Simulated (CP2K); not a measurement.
# AlH2S2 (SMILES [SH][Al][SH]): AM1, part 2 of 2

CP2K 2026.2. Earlier steps stand in the parts before.

### 3 The singlet cation, same level

Contents of calc.inp:

```
&GLOBAL
   PROJECT_NAME calc
   RUN_TYPE ENERGY_FORCE
   PRINT_LEVEL MEDIUM
&END GLOBAL

&FORCE_EVAL
   METHOD Quickstep
   &DFT
      CHARGE 1
      ! Quickstep
      &QS
         METHOD AM1
         EPS_DEFAULT 1.0E-10
         &SE
            &COULOMB
               CUTOFF [angstrom] 50
               RC_RANGE [angstrom] 0
            &END COULOMB
            &EXCHANGE
               CUTOFF [angstrom] 50
               RC_RANGE [angstrom] 0
            &END EXCHANGE
         &END SE
      &END QS
      &POISSON
         PERIODIC NONE
         POISSON_SOLVER ANALYTIC
      &END POISSON
      ! SCF settings
      &SCF
         SCF_GUESS ATOMIC
         EPS_SCF 1.0E-06
         MAX_SCF 80
         ADDED_MOS 8
         &DIAGONALIZATION
            ALGORITHM STANDARD
         &END DIAGONALIZATION
         &MIXING
            METHOD DIRECT_P_MIXING
            ALPHA 0.4
         &END MIXING
      &END SCF
      ! extra output
      &PRINT
         &MOMENTS
            PERIODIC F
            REFERENCE COM
            MAX_MOMENT 1
         &END MOMENTS
         &MO ON
            ENERGIES T
            OCCUPATION_NUMBERS T
            NDIGITS 6
            &EACH
               QS_SCF 0
            &END EACH
            ADD_LAST NUMERIC
         &END MO
         &HIRSHFELD OFF
         &END HIRSHFELD
      &END PRINT
   &END DFT
   &SUBSYS
      ! box in angstrom
      &CELL
         ABC 11.7 10.5 9
         PERIODIC NONE
      &END CELL
      &COORD
         UNIT bohr
         S     -3.6236065    -0.4932185    -0.6324157
         Al    -0.6168822     2.2845466     0.3592558
         S      3.4257900     1.1719515     0.7673233
         H     -2.4933046    -2.3974388     0.5545779
         H      3.3080034    -0.5658596    -1.0487413
      &END COORD
      &TOPOLOGY
         &CENTER_COORDINATES
         &END CENTER_COORDINATES
      &END TOPOLOGY
   &END SUBSYS
   &PRINT
      &FORCES ON
      &END FORCES
   &END PRINT
&END FORCE_EVAL
```

Launch:

```sh
$ OMP_NUM_THREADS=1 cp2k.psmp -i calc.inp -o calc.out
```

What it wrote:

```text
CP2K| version string:                                       CP2K version 2026.2
 CP2K| Input file name                                                  calc.inp

 GLOBAL| Basis set file name                                           BASIS_SET
 GLOBAL| Potential file name                                           POTENTIAL
 GLOBAL| Coordinate file name                                      __STD_INPUT__
 GLOBAL| Method name                                                        CP2K
 GLOBAL| Project name                                                       calc
 GLOBAL| Run type                                                   ENERGY_FORCE
 GLOBAL| FFT library                                                       FFTW3
 GLOBAL| Diagonalization library                                       ScaLAPACK
 GLOBAL| Global print level                                               MEDIUM
 GLOBAL| Total number of message passing processes                             1
 GLOBAL| Number of threads for this process                                    1
 GLOBAL| CPU model name                                                  UNKNOWN

 CELL| Volume [angstrom^3]:                                          1105.650000
 CELL| Vector a [angstrom]:      11.700     0.000     0.000   |a| =    11.700000
 CELL| Vector b [angstrom]:       0.000    10.500     0.000   |b| =    10.500000
 CELL| Vector c [angstrom]:       0.000     0.000     9.000   |c| =     9.000000
 CELL| Angle (b,c), alpha [degree]:                                    90.000000
 CELL| Angle (a,c), beta  [degree]:                                    90.000000
 CELL| Angle (a,b), gamma [degree]:                                    90.000000
 CELL| Numerically orthorhombic:                                             YES
 CELL| Periodicity                                                          NONE

 GENERATE|  Preliminary Number of Bonds generated:                             0
 GENERATE|  Achieved consistency in connectivity generation.

                                   2008 - 2015

 SEMIEMPIRICAL|                             Coulomb Integral cutoff/taper values
 SEMIEMPIRICAL| Cutoff [a.u.]                                             94.486
 SEMIEMPIRICAL| Taper  [a.u.]                                             94.486
 SEMIEMPIRICAL| Range  [a.u.]                                              0.000

 SEMIEMPIRICAL|                            Exchange Integral cutoff/taper values
 SEMIEMPIRICAL| Cutoff [a.u.]                                             94.486
 SEMIEMPIRICAL| Taper  [a.u.]                                             94.486
 SEMIEMPIRICAL| Range  [a.u.]                                              0.000

 *** WARNING in qs_environment.F:2210 :: More added MOs requested than     ***
 *** available. The full set of unoccupied MOs will be used. Use           ***
 *** 'ADDED_MOS -1' to always use all available MOs and to get rid of this ***
 *** warning.                                                              ***

 ATOMIC KIND INFORMATION

  1. Atomic kind: S                                     Number of atoms:       2

     Orbital Basis Set                                             Sulfur_STO-6G

       Number of orbital shell sets:                                           2
       Number of orbital shells:                                               2
       Number of primitive Cartesian functions:                               12
       Number of Cartesian basis functions:                                    4
       Number of spherical basis functions:                                    4
       Norm type:                                                              2

     AE Potential information for                                         Sulfur
       Gaussian exponent of the core charge distribution:               1.922338
       Electronic configuration (s p d ...):                       2   4   0   0

  2. Atomic kind: Al                                    Number of atoms:       1

     Orbital Basis Set                                          Aluminium_STO-6G

       Number of orbital shell sets:                                           2
       Number of orbital shells:                                               2
       Number of primitive Cartesian functions:                               12
       Number of Cartesian basis functions:                                    4
       Number of spherical basis functions:                                    4
       Norm type:                                                              2

     AE Potential information for                                      Aluminium
       Gaussian exponent of the core charge distribution:               1.436369
       Electronic configuration (s p d ...):                       2   1   0   0

  3. Atomic kind: H                                     Number of atoms:       2

     Orbital Basis Set                                           Hydrogen_STO-6G

       Number of orbital shell sets:                                           1
       Number of orbital shells:                                               1
       Number of primitive Cartesian functions:                                6
       Number of Cartesian basis functions:                                    1
       Number of spherical basis functions:                                    1
       Norm type:                                                              2

     AE Potential information for                                       Hydrogen
       Gaussian exponent of the core charge distribution:              12.500000
       Electronic configuration (s p d ...):                       1   0   0   0

 MOLECULE KIND INFORMATION

 All atoms are their own molecule, skipping detailed information

 TOTAL NUMBERS AND MAXIMUM NUMBERS

  Total number of            - Atomic kinds:                                   3
                             - Atoms:                                          5
                             - Shell sets:                                     8
                             - Shells:                                         8
                             - Primitive Cartesian functions:                 48
                             - Cartesian basis functions:                     14
                             - Spherical basis functions:                     14

  Maximum angular momentum of the orbital basis functions:                     1

 MODULE QUICKSTEP: ATOMIC COORDINATES IN ANGSTROM

   Atom Kind Element         X             Y             Z       Z(eff)     Mass
      1    1 S    16      3.984810      5.018870      4.239800   6.0000  32.0650
      2    2 Al   13      5.575900      6.488800      4.764570   3.0000  26.9815
      3    1 S    16      7.715190      5.900040      4.980510   6.0000  32.0650
      4    3 H     1      4.582940      4.011200      4.867930   1.0000   1.0079
      5    3 H     1      7.652860      4.980430      4.019490   1.0000   1.0079

 SCF PARAMETERS         Density guess:                                    ATOMIC
                        --------------------------------------------------------
                        max_scf:                                              80
                        max_scf_history:                                       0
                        max_diis:                                              4
                        --------------------------------------------------------
                        eps_scf:                                        1.00E-06
                        eps_scf_history:                                0.00E+00
                        eps_diis:                                       1.00E-01
                        eps_eigval:                                     1.00E-05
                        --------------------------------------------------------
                        level_shift [a.u.]:                             0.000000
                        added MOs                                         6    0
                        --------------------------------------------------------
                        Mixing method:                           DIRECT_P_MIXING
                        --------------------------------------------------------
                        No outer SCF

 PW_GRID| Information for grid number                                          1
 PW_GRID| Cutoff [a.u.]                                                      1.0
 PW_GRID| spherical cutoff:                                                   NO
 PW_GRID|   Bounds   1             -4       4                Points:           9
 PW_GRID|   Bounds   2             -4       4                Points:           9
 PW_GRID|   Bounds   3             -4       3                Points:           8
 PW_GRID| Volume element (a.u.^3)   11.51         Volume (a.u.^3)      7461.2961
 PW_GRID| Grid span                                                    FULLSPACE

 POISSON| Solver                                                        ANALYTIC
 POISSON| Periodicity                                                       NONE

 Extrapolation method: initial_guess

 Number of electrons:                                                         16
 Number of occupied orbitals:                                                  8
 Number of molecular orbitals:                                                14

 Number of orbital functions:                                                 14
 Number of independent orbital functions:                                     14

 SCF WAVEFUNCTION OPTIMIZATION

  Step     Update method      Time    Convergence         Total energy    Change
  ------------------------------------------------------------------------------
     1 P_Mix/Diag. 0.40E+00    0.0     0.66762766       -14.5965165873 -1.46E+01
     2 P_Mix/Diag. 0.40E+00    0.0     0.41365766       -15.3002595344 -7.04E-01
     3 P_Mix/Diag. 0.40E+00    0.0     0.25510407       -15.8231196058 -5.23E-01
     4 P_Mix/Diag. 0.40E+00    0.0     0.15808381       -16.1779838813 -3.55E-01
     5 P_Mix/Diag. 0.40E+00    0.0     0.12800321       -16.4081465199 -2.30E-01
     6 P_Mix/Diag. 0.40E+00    0.0     0.09906471       -16.5538050293 -1.46E-01
     7 DIIS/Diag.  0.62E-02    0.0     0.13652839       -16.6447310021 -9.09E-02
     8 P_Mix/Diag. 0.40E+00    0.0     0.00245345       -16.7918594600 -1.47E-01
     9 DIIS/Diag.  0.17E-03    0.0     0.00234121       -16.7918626756 -3.22E-06
    10 DIIS/Diag.  0.27E-03    0.0     0.00098160       -16.7918710321 -8.36E-06
    11 DIIS/Diag.  0.45E-03    0.0     0.00019605       -16.7918692258  1.81E-06
    12 DIIS/Diag.  0.41E-03    0.0     0.00012823       -16.7918696222 -3.96E-07
    13 DIIS/Diag.  0.44E-03    0.0     0.00227570       -16.7918692705  3.52E-07
    14 DIIS/Diag.  0.22E-04    0.0     0.00011783       -16.7918728996 -3.63E-06
    15 DIIS/Diag.  0.11E-04    0.0     0.00008429       -16.7918729153 -1.57E-08
    16 DIIS/Diag.  0.30E-05    0.0     0.00002537       -16.7918729206 -5.31E-09
    17 DIIS/Diag.  0.13E-05    0.0     0.00001278       -16.7918729210 -4.33E-10
    18 DIIS/Diag.  0.25E-06    0.0     0.00000091       -16.7918729211 -8.10E-11

  *** SCF run converged in    18 steps ***

  Core-core repulsion energy [eV]:                            504.49644879791271
  Core Hamiltonian energy [eV]:                              -707.55479681099189
  Two-electron integral energy [eV]:                         -507.74350342631459
  Electronic energy [eV]:                                    -961.42654852414921

  Total energy [eV]:                                         -456.93009972623651

  Atomic reference energy [eV]:                               466.40253271975484
  Heat of formation [kcal/mol]:                               218.43951143840997

 MO| EIGENVALUES AND OCCUPATION NUMBERS
 MO|
 MO|  Index      Eigenvalue [a.u.]        Eigenvalue [eV]             Occupation
 MO|      1              -0.909675             -24.753518               2.000000
 MO|      2              -0.874002             -23.782799               2.000000
 MO|      3              -0.737538             -20.069419               2.000000
 MO|      4              -0.711958             -19.373353               2.000000
 MO|      5              -0.656948             -17.876463               2.000000
 MO|      6              -0.602369             -16.391289               2.000000
 MO|      7              -0.557938             -15.182263               2.000000
 MO|      8              -0.546959             -14.883524               2.000000
 MO|      9              -0.306866              -8.350250               0.000000
 MO|     10              -0.249697              -6.794603               0.000000
 MO|     11              -0.239318              -6.512173               0.000000
 MO|     12              -0.217597              -5.921103               0.000000
 MO|     13              -0.140655              -3.827409               0.000000
 MO|     14              -0.131637              -3.582038               0.000000
 MO| Sum:                                                              16.000000
 MO| E(Fermi):           -0.546959 a.u.        -14.883524 eV
 MO| Band gap:            0.240093 a.u.          6.533274 eV

 POPULATION ANALYSIS

  # Atom   Element   Kind        Atomic population                    Net charge
       1      S         1                 5.917361                      0.082639
       3      S         1                 5.919013                      0.080987
       2      Al        2                 2.346064                      0.653936
       4      H         3                 0.909288                      0.090712
       5      H         3                 0.908275                      0.091725
 # Total charge                          16.000000                      1.000000

 SE_DIPOLE| Dipole type                                             non-periodic
 SE_DIPOLE| Moment [a.u.]           0.17425682      -0.67928174      -0.08587334
 SE_DIPOLE| Moment [Debye]          0.44291662      -1.72656180      -0.21826825
 SE_DIPOLE| Derivative [a.u.]       0.00000000       0.00000000       0.00000000

 ENERGY| Total FORCE_EVAL ( QS ) energy [hartree]            -16.791872921089279

 FORCES| Atomic forces [hartree/bohr]
 FORCES|   Atom     x               y               z               |f|
 FORCES|      1 -1.92186558E-02  3.21722670E-03 -5.65707865E-03   2.02906338E-02
 FORCES|      2  3.80211022E-03 -1.41063937E-02 -2.16840129E-03   1.47698459E-02
 FORCES|      3  1.53895706E-02  9.87295445E-03  7.37239781E-03   1.97146231E-02
 FORCES|      4  1.79765959E-03  2.30153946E-04  3.51802847E-03   3.95740763E-03
 FORCES|      5 -1.77068459E-03  7.86058565E-04 -3.06494635E-03   3.62589411E-03
 FORCES| Sum    -1.49186219E-16  2.77555756E-17  8.32667268E-17
 FORCES| Total atomic force                                       1.73090288E-16

 MEMORY| Estimated peak process memory [MiB]                                 138

 -------------------------------------------------------------------------------
 ----                             MULTIGRID INFO                            ----
 -------------------------------------------------------------------------------
 total grid count     :           930              cutoff [a.u.]            1.00

 -------------------------------------------------------------------------------
 -                                                                             -
 -                                T I M I N G                                  -
 -                                                                             -
 -------------------------------------------------------------------------------
 SUBROUTINE                       CALLS  ASD         SELF TIME        TOTAL TIME
                                MAXIMUM       AVERAGE  MAXIMUM  AVERAGE  MAXIMUM
 CP2K                                 1  1.0    0.002    0.002    0.024    0.024
 qs_forces                            1  2.0    0.000    0.000    0.018    0.018
 qs_energies                          1  3.0    0.000    0.000    0.017    0.017
 scf_env_do_scf                       1  4.0    0.000    0.000    0.016    0.016
 scf_env_do_scf_inner_loop           18  5.0    0.000    0.000    0.016    0.016
 qs_scf_new_mos                      18  6.0    0.000    0.000    0.012    0.012
 calculate_dm_sparse                 18  7.0    0.000    0.000    0.008    0.008
 cp_dbcsr_plus_fm_fm_t               18  8.0    0.000    0.000    0.008    0.008
 dbcsr_multiply_generic              18  9.0    0.000    0.000    0.006    0.006
 rebuild_ks_matrix                   19  6.8    0.000    0.000    0.003    0.003
 build_se_fock_matrix                19  7.8    0.000    0.000    0.003    0.003
 qs_ks_update_qs_env                 18  6.0    0.000    0.000    0.003    0.003
 make_m2s                            36 10.0    0.000    0.000    0.003    0.003
 build_fock_matrix_coulomb           19  8.8    0.000    0.000    0.003    0.003
 qs_init_subsys                       1  2.0    0.000    0.000    0.002    0.002
 -------------------------------------------------------------------------------

 -------------------------------------------------------------------------------
```

It took 0.22 s on 1 thread of Arm Neoverse V2, shared host.

### 4 Outcome

What follows sums up all 2 parts.

Level: AM1.

| quantity | value |
| --- | --- |
| doublet AlH2S2: total energy | -17.10646 Eh |
| doublet AlH2S2: dipole moment | 0.96 D |
| doublet AlH2S2: HOMO energy (highest over α and β) | -8.74 eV |
| doublet AlH2S2: LUMO energy (lowest over α and β) | -2.09 eV |
| doublet AlH2S2: heat of formation at this unrelaxed shape | 21.0 kcal/mol |
| doublet AlH2S2: largest force on an atom | 1.192 eV/Å |
| singlet cation: total energy | -16.79187 Eh |
| singlet cation: HOMO energy | -14.88 eV |
| singlet cation: LUMO energy | -8.35 eV |
| singlet cation: HOMO–LUMO gap | 6.53 eV |
| singlet cation: heat of formation at this unrelaxed shape | 218.4 kcal/mol |
| singlet cation: largest force on an atom | 1.043 eV/Å |
| vertical ionisation energy (to the singlet cation) | 8.560 eV |

In words: The vertical ionisation energy comes to 8.56 eV (197 kcal/mol). The largest force (doublet AlH2S2) is 1.19 eV/Å: the shape isn't a stationary point for this species at this level. Only the singlet of the ionised species was computed; a triplet could lie lower.
